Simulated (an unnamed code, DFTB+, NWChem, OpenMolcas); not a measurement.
# Loss of H2O: C3H4O2 → C3H2O + H2O

Species: C3H4O2 `O=C/C=C\O`, singlet; C3H2O (propiolaldehyde) `C#CC=O`, singlet; H2O (water) `O`, singlet. 

Shapes, held fixed at every level: PBE0-D4/def2-TZVP. Flexible molecules stand in one conformer, not always the lowest. Programs: unnamed code, DFTB+ 25.1, NWChem 7.3.0, OpenMolcas 26.06. A level may come from different programs for different species; with the same settings they agree closely. Electronic energies: no zero-point or thermal term.

```csv
level,kind,ΔE (kJ/mol)
DFTB3-D3(BJ),semi-empirical,+164.1
HF/STO-3G,Hartree–Fock,+277.5
HF/3-21G,Hartree–Fock,+217.0
HF/def2-SVP,Hartree–Fock,+194.4
B3LYP/6-31G* (Cartesian functions),global hybrid,+247.0
PBE0/def2-SVP,global hybrid,+268.9
```

PBE0/def2-SVP gives ΔE = +268.9 kJ/mol; the levels span +164.1 to +277.5. DFTB3-D3(BJ) strays far from the other rows. The median of the levels is +232.0. No measured value is set beside it here. Rows in sets without polarisation functions are far from converged.
